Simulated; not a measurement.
# What a trial cell of VF3 relaxes into

Level of theory: DFT PBE, scalar-relativistic, plane waves, PAW. Cutoff 420 eV, Γ-centred k mesh, Gaussian smearing, collinear spin, first started from parallel moments.

VF3 was placed on the anti-Li3N structure type (P6/mmm, No. 191), with V in place of N, F in place of Li, at a guessed volume.

```xyz
4
Lattice="3.8156 0.0000 0.0000 -1.9078 3.3044 0.0000 0.0000 0.0000 4.0270" Properties=species:S:1:pos:R:3 pbc="T T T"
V     0.0000    0.0000    0.0000
F     0.0000    0.0000    2.0135
F     0.0000    2.2030    0.0000
F     1.9078    1.1015    0.0000
```

Cell and atoms relax at zero pressure; the relaxation can't lower the symmetry of the start. After a coarse first stage the cell is made exact in the group found at 0.06 Å.

Energies over the elements count from the elements' standard structures at the same level (F₂ as a molecule), with no empirical corrections.

Task: Describe the relaxed structure.

Result: It keeps P6/mmm (No. 191). The result has the Li3N structure. Conventional cell: a = 3.733 Å, c = 3.890 Å. Around V lie 2 F at 1.94 Å and 6 F at 2.16 Å; F on Wyckoff site b (1 atom of the primitive cell) is coordinated by 2 V at 1.94 Å; F on Wyckoff site c (2 atoms of the primitive cell) has 3 F at 2.16 Å and 3 V at 2.16 Å.

Space group P6/mmm (No. 191). a = 3.733 Å, b = 3.733 Å, c = 3.890 Å, α = 90.00°, β = 90.00°, γ = 120.00°
```tsv
atom	site	symmetry	x	y	z
V	1a	6/mmm	0.0000	0.0000	0.0000
F	1b	6/mmm	0.0000	0.0000	0.5000
F	2c	-6m2	0.3333	0.6667	0.0000
```

Task: What are its volume, energy, gap and moment?

Result: The volume per atom is 11.74 Å³ and the density is 3.82 g/cm³. The energy over the elements is -2.55 eV/atom and the gap on the 12×12×12 mesh is 0 eV (a metal). The net moment per atom is 0.50 μB. The largest site moment is 1.57 μB.

The final run used a 12×12×12 mesh on its 4-atom cell and 0.10 eV smearing. For metals, differences of a few meV/atom aren't resolved. Symmetry constrained the relaxation, so the result can be a saddle point.

Cost: 3 runs of about 1.8 core-minutes in all, on Arm Neoverse V1 (shared hosts).